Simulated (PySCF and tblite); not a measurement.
Results of a calculation; reference values are marked as such.
C4H8, numbered as in [CH2:1]=[CH:2][CH2:3][CH3:4].

Search: ETKDG and KDG, MMFF94s, GFN2-xTB, 90 starts; geometries at PBE0-D3(BJ)/def2-SVP. Energies: PBE0-D3(BJ)/def2-TZVP, with GFN2-xTB thermal terms (modes under about 100 cm⁻¹ blended into free rotors). Symmetry numbers and mirror images are counted. Conformers within 4 kcal/mol (GFN2-xTB free energy) were kept, 5 at most. GIAO shieldings: PBE0/pcSseg-1. Shifts are against TMS (¹H), TMS (¹³C) at the same level; of two unlike H on one atom, a is the less shielded. (PySCF 2.14, tblite 0.8.)

Problem. Predict the averaged NMR shifts at 298.15 K.

Solution. ¹H: 6.07 (H2, 1H), 5.30 (H1a, 1H), 5.23 (H1b, 1H), 2.02 (H3, 2H), 1.02 (H4, 3H) ppm. ¹³C: 149.8 (C2), 120.8 (C1), 31.2 (C3), 14.7 (C4) ppm.

Problem. How do the conformers differ?

Solution. Torsions listed: C1–C2–C3–C4. Of a mirror pair one member is shown.
```
conformer  shape  weight %
        1  -120°      70.2
        2     0°      29.8
```

```
signal      1      2  average
   H1a   5.33   5.22     5.30
   H1b   5.20   5.30     5.23
    H2   5.98   6.29     6.07
    H3   2.01   2.07     2.02
    H4   1.01   1.07     1.02
    C1  121.7  118.7    120.8
    C2  150.2  148.6    149.8
    C3   32.4   28.2     31.2
    C4   16.5   10.6     14.7
```

Shifts are unscaled: against experiment ¹³C can be off by 15 ppm or more and ¹H by 0.8 ppm.

Run time: the calculation behind this (12 atoms in its input) took 21 s on one thread of Arm Neoverse V1. The host was shared with other jobs.
